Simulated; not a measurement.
Reactions of C₄H₁₀S (`CC(C)(C)S`).

Gas-phase electronic energies from the program, PBE0-D4/def2-TZVP geometries. CBS: MP2 limit from def2 TZ/QZ plus the TZ coupled-cluster correction, frozen cores. This one scheme is used for every species, atoms too. DFT in def2-TZVPP. Open shells (•) are unrestricted, without spin–orbit coupling. Spin–orbit coupling would lower the free atoms: a little for C, S. Each species was taken in one conformer, which may not be the lowest.

```
                                       reaction  PBE-D4 (kJ/mol)  PBE0-D4 (kJ/mol)  HF/CBS(def2) (kJ/mol)  CCSD(T)/CBS(def2) (kJ/mol)
     `CC(C)(C)S` → `[CH2]` (triplet) + `CC(C)S`              447               439                    287                         446
                `CC(C)(C)S` → 4 C• + 10 H• + S•             5792              5733                   4283                        5704
`CC(C)(C)S` + `N=C(N)S` → `CSC(=N)N` + `CC(C)S`                7                10                      8                          16
                          `CC(C)(C)S` → `CCCCS`               13                12                     -1                          17
                        `CC(C)(C)S` → `CCC(C)S`                6                 6                      3                          10
                  `CC(C)(C)S` → H₂S + isobutene               89                98                     49                          91
                        `CC(C)(C)S` → `CSC(C)C`               10                12                     12                          18
```

Largest T1 diagnostic: 0.014, for `N=C(N)S`.

Wall-clock times of runs on species here (3 to 15 atoms): PBE-D4/def2-TZVPP single point (10 runs), 0.2 to 4.3 s each; PBE0-D4/def2-TZVPP single point (10 runs), 0.25 to 4.6 s each; PBE0-D4/def2-TZVP vibrational analysis (9 runs), 1.9 s to 5.1 min each; CCSD(T)/def2-TZVPP single point (10 runs), 0.3 s to 18 min each. They ran on 2 to 4 threads of various AMD EPYC, Arm Neoverse and Intel Xeon processors (where recorded). Some hosts were shared, so the times are rough. The program was a development build.
